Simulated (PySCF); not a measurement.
C₄H₁₁P.
Geometry (PBE0-D3(BJ)/def2-SVP, Å), atoms numbered from 1 in this order:
```xyz
16
C4H11P angstrom
C      2.750    0.256   -0.472
C      1.393   -0.431   -0.435
P      0.165    0.477    0.631
C     -1.398   -0.426    0.170
C     -2.647    0.264    0.698
H      3.171    0.371    0.539
H      3.473   -0.318   -1.072
H      2.679    1.262   -0.916
H      0.991   -0.565   -1.453
H      1.492   -1.441   -0.001
H     -0.022    1.597   -0.242
H     -1.310   -1.436    0.606
H     -1.454   -0.560   -0.924
H     -2.612    0.377    1.792
H     -2.762    1.271    0.266
H     -3.554   -0.307    0.448
```

Method used: core-valence-separated Tamm–Dancoff BHandHLYP/aug-pcX-1 (pcseg-1 on H, def2-SVPD on P) in PySCF, non-relativistic, gas phase, PBE0-D3(BJ)/def2-SVP geometry. BHandHLYP without relativity tends to put these K edges a few eV too low, so spacings mean more than positions.

The lowest roots of each edge with f over 0.003 (five at most, numbered afresh; weaker and dark ones are left out), with transition dipoles (au) in the frame of the coordinates:

```json
{"root": "1", "edge": "C", "E (eV)": "285.39", "f": "0.0127", "μx": "0.0417", "μy": "0.0000", "μz": "-0.0090"}
{"root": "2", "edge": "C", "E (eV)": "285.59", "f": "0.0110", "μx": "-0.0388", "μy": "-0.0015", "μz": "0.0079"}
{"root": "3", "edge": "C", "E (eV)": "285.59", "f": "0.0058", "μx": "0.0004", "μy": "-0.0274", "μz": "-0.0090"}
{"root": "4", "edge": "C", "E (eV)": "285.90", "f": "0.0233", "μx": "0.0564", "μy": "0.0000", "μz": "-0.0121"}
{"root": "5", "edge": "C", "E (eV)": "285.90", "f": "0.0510", "μx": "0.0113", "μy": "0.0664", "μz": "0.0523"}
```

Problem. Molecules are fixed in this frame and the field points along z. What effective strengths 3 f cos²θ do the roots have (θ between field and μ)?

Solution. root 1 (C1/C5): 0.002, root 2 (C2/C4): 0.001, root 3 (C2/C4): 0.002, root 4 (C2/C4): 0.003, root 5 (C2/C4): 0.058. Root 5 is the strongest. Averaged over all orientations cos²θ is 1/3, which gives f back. For degenerate partners only the sum has meaning, as the program may mix them freely.

The run took 7.8 s wall on one thread, AMD EPYC 9R45 (x86_64), no GPU, shared host with 96 logical CPUs at a one-minute load of 53, and the process peaked at 0.94 GiB of memory.

One conformer stands for the species.
